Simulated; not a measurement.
**SiH− (singlet): trial inputs and their diagnosis at distance Si1–H2 = 4.172 Å**

3 inputs are run for SiH− (singlet) as typed; the log has to tell whether the result can be used and what must change.

Program: an electronic-structure code, Gaussian basis. Level of theory: the settings change from run to run. These are calculated values, not measurements.

27 further runs of the same task are left out: 8 for a known fault of the program, 13 that didn't finish, 6 set aside as unsound or not needed. Runs told in other sessions of the task aren't counted.

### 1 What is computed

The geometry derives from a PBE0/def2-TZVPD stationary point (not a proven minimum). One bond is set to the value named and the two fragments are kept rigid.

2 atoms, charge -1, spin multiplicity 1.

Atoms are counted from 1 here; the program's logs count them from 0.

No contacts short enough for the rule that draws bonds.

### 2 Try 1

File in.yaml:

```yaml
crystal:
  periodic: [false, false, false]
  atoms:
    - {symbol: Si, position_ang: [0.000000, 0.000000, 0.000000]}
    - {symbol: H, position_ang: [0.000000, 0.000000, 4.172000]}
basis:
  gaussian: {orbitals: aug-cc-pVDZ}
total_charge: -1
hamiltonian: {xc: pbe}
correlation: {method: sc_nevpt2, electrons: valence, active_space: {window: {electrons: 2, orbitals: 2}}}
accuracy: high
```

Started as:

```sh
dft run in.yaml --threads 1 --pin off --events-out ev --progress --plain --max-ram 2393MiB
```

The log of the run:

```text
Error: invalid value for `correlation.active_space`: it starts from restricted Hartree–Fock orbitals; set hamiltonian.xc: hf without magnetization.spin_polarized
```

Wall time 0.03 s (1 thread of Arm Neoverse V1, shared host).

Diagnosis: The run was refused. An active space is asked on a functional's orbitals. Fix: start from Hartree-Fock.

### 3 Try 2

File in.yaml:

```yaml
crystal:
  periodic: [false, false, false]
  atoms:
    - {symbol: Si, position_ang: [0.000000, 0.000000, 0.000000]}
    - {symbol: H, position_ang: [0.000000, 0.000000, 4.172000]}
basis:
  gaussian: {orbitals: pcseg-2}
total_charge: -1
magnetization: {spin_polarized: false, initial_magnetization: 1}
hamiltonian: {xc: hf}
accuracy: high
output: {forces: true, orbitals: {seedname: orbitals}}
```

Launched as before.

The log of the run:

```text
Error: a molecule whose nuclei and cores have a total charge of 15 cannot have a net charge of -1 together with 1 unpaired electrons
```

Run time: 0.03 s. Hardware: 1 thread of Arm Neoverse V1, shared host.

What is wrong: The run was refused. The number of unpaired electrons doesn't fit the electron count. To mend it, make charge and initial_magnetization agree.

### 4 Try 3

File in.yaml:

```yaml
crystal:
  periodic: [false, false, false]
  atoms:
    - {symbol: Si, position_ang: [0.000000, 0.000000, 0.000000]}
    - {symbol: H, position_ang: [0.000000, 0.000000, 4.172000]}
basis:
  gaussian: {orbitals: aug-cc-pVDZ}
total_charge: -1
correlation: {method: sc_nevpt2, electrons: outside_noble_gas, active_space: {window: {electrons: 2, orbitals: 2}}}
magnetization: {spin_polarized: true, initial_magnetization: 0}
```

Same command.

The log of the run:

```text
Error: invalid value for `correlation.active_space`: it starts from restricted Hartree–Fock orbitals; set hamiltonian.xc: hf without magnetization.spin_polarized
```

It took 0.03 s on 1 thread of Arm Neoverse V1, shared host.

**Diagnosis.** The run was refused. An active space is asked on unrestricted orbitals. Fix: drop spin_polarized: true.

### 5 Summary

```csv
try,level,ended,cause,time
1,"NEVPT2(2,2)/aug-cc-pVDZ",refused,an active space is asked on a functional's orbitals,0.03 s
2,HF (ROHF)/pcseg-2,refused,the number of unpaired electrons doesn't fit the electron count,0.03 s
3,"NEVPT2(2,2)/aug-cc-pVDZ",refused,an active space is asked on unrestricted orbitals,0.03 s
```

3 refused.
